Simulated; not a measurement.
One change: `ClC=C1C=C1` becomes `C=C1C=C1`.

PBE0-D4/def2-TZVP geometries, multiplicity 1.

```json
{"property": "HOMO energy (PBE/def2-TZVPP) / eV", "`ClC=C1C=C1`": "-4.91"}
{"property": "HOMO–LUMO gap (B3LYP/def2-TZVPP) / eV", "`ClC=C1C=C1`": "4.61"}
{"property": "LUMO energy (B3LYP/def2-TZVPP) / eV", "`ClC=C1C=C1`": "-1.15"}
{"property": "HOMO energy (PBE0/def2-TZVPP) / eV", "`ClC=C1C=C1`": "-5.97"}
{"property": "LUMO energy (PBE0/def2-TZVPP) / eV", "`ClC=C1C=C1`": "-0.90"}
{"property": "HOMO–LUMO gap (PBE0/def2-TZVPP) / eV", "`ClC=C1C=C1`": "5.07"}
```

Q: Give the same properties after the change, and the shifts. (An estimate is asked.)

A: Computed: 
```tsv
property	`C=C1C=C1`	shift
HOMO energy (PBE/def2-TZVPP) / eV	-4.98	-0.07
HOMO–LUMO gap (B3LYP/def2-TZVPP) / eV	4.96	0.35
LUMO energy (B3LYP/def2-TZVPP) / eV	-0.83	0.32
HOMO energy (PBE0/def2-TZVPP) / eV	-6.00	-0.03
LUMO energy (PBE0/def2-TZVPP) / eV	-0.57	0.33
HOMO–LUMO gap (PBE0/def2-TZVPP) / eV	5.43	0.36
```

B3LYP here is the variant with VWN-RPA as its local correlation; programs differ in this.

Positive LUMOs are unbound, so they and the gaps depend on the basis.

Wall-clock times of runs on species here (8 atoms): PBE0-D4/def2-TZVPP single point (2 runs), 2.2 to 2.6 s each; PBE0-D4/def2-TZVP relaxation (2 runs), 16 to 23 s each; PBE0-D4/def2-TZVP vibrational analysis (2 runs), 77 s to 2 min each. They ran on 2 threads of Arm Neoverse V1 or Arm Neoverse V2. The hosts were shared, so the times are rough. The program was a development build.
